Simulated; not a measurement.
C₂H₇N, charge -1, doublet, at the geometry of the source list (a state made from the parent by changing its charge; the spin is typed, not shown lowest) (a gas-phase anion, which may not be bound at this level). Base run: B3LYP/def2-SV(P).

Here is a job for the program.
Input:
```yaml
crystal:
  periodic: [false, false, false]
  atoms:
    - {symbol: C, position_ang: [1.04930000, 0.47290000, -0.01710000]}
    - {symbol: C, position_ang: [-0.08340000, -0.53590000, -0.15270000]}
    - {symbol: N, position_ang: [-1.36590000, 0.14560000, -0.05470000]}
    - {symbol: H, position_ang: [2.01030000, -0.01720000, -0.14770000]}
    - {symbol: H, position_ang: [0.93970000, 1.24960000, -0.76830000]}
    - {symbol: H, position_ang: [1.02580000, 0.93820000, 0.96610000]}
    - {symbol: H, position_ang: [0.04450000, -1.33070000, 0.60370000]}
    - {symbol: H, position_ang: [-0.04180000, -1.00560000, -1.13970000]}
    - {symbol: H, position_ang: [-2.12890000, -0.51750000, -0.13890000]}
    - {symbol: H, position_ang: [-1.44980000, 0.60060000, 0.84920000]}
basis:
  gaussian:
    orbitals: def2-SV_P_.json
hamiltonian:
  xc: b3lyp
total_charge: -1
magnetization: {spin_polarized: true, initial_magnetization: 1}
```
The basis file holds def2-SV(P) in the JSON format of the Basis Set Exchange.

The base run was repeated with changes; each row names its change, and settings that it needs were set with it.

```
change                                                             ΔE vs base (kcal/mol)
-----------------------------------------------------------------  ---------------------
base                                                                               0.000
accuracy = high                                                                    0.004
point_charge = charge:0.5 position_ang:4.4381, -1.3414, 2.344                     -33.11
final_grid = 10, 20, 41                                                            0.001
point_charge = charge:-1.0 position_ang:-1.3235, -3.4671, -3.6357                  58.64
final_grid = 14, 28, 59                                                            0.001
lower_state_search = full                                                          0.000
final_grid = 4, 8, 17                                                             -0.087
fitting.mean_field = cc-pVTZ-JKFIT                                                -0.071
nuclear_model = gaussian                                                           0.008
forces = on                                                                        0.000
```

A gas-phase anion may not be bound at this level; its values then depend on the basis.
